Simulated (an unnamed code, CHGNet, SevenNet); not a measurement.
## CdCl2 (R-3m, No. 166): properties by level of theory

```json
[
 {"level (code)": "CHGNet 0.3.0 (CHGNet)", "lattice parameter a (Å)": "3.922", "lattice parameter c (Å)": "[?]"},
 {"level (code)": "SevenNet-0 (SevenNet)", "lattice parameter a (Å)": "[?]", "lattice parameter c (Å)": "19.952"},
 {"level (code)": "SevenNet-l3i5 (SevenNet)", "lattice parameter a (Å)": "[?]", "lattice parameter c (Å)": "[?]"},
 {"level (code)": "LDA (unnamed code)", "lattice parameter a (Å)": "3.767", "lattice parameter c (Å)": "[?]"},
 {"level (code)": "PBE-D3(BJ) (unnamed code)", "lattice parameter a (Å)": "3.857", "lattice parameter c (Å)": "17.577"}
]
```

Problem. Some entries are withheld; supply them.

Solution. 
- CHGNet 0.3.0 (CHGNet), lattice parameter c (Å): 23.545
- SevenNet-0 (SevenNet), lattice parameter a (Å): 3.908
- SevenNet-l3i5 (SevenNet), lattice parameter a (Å): 3.912
- SevenNet-l3i5 (SevenNet), lattice parameter c (Å): 19.615
- LDA (unnamed code), lattice parameter c (Å): 17.009

Caveats: the cell moved over 20 % in volume from its start (CHGNet 0.3.0). The unnamed code's density-functional and Hartree–Fock values are scalar-relativistic unless marked +SOC, with PAW data made under PBE.

The computed numbers hold no vibrational or temperature effects.
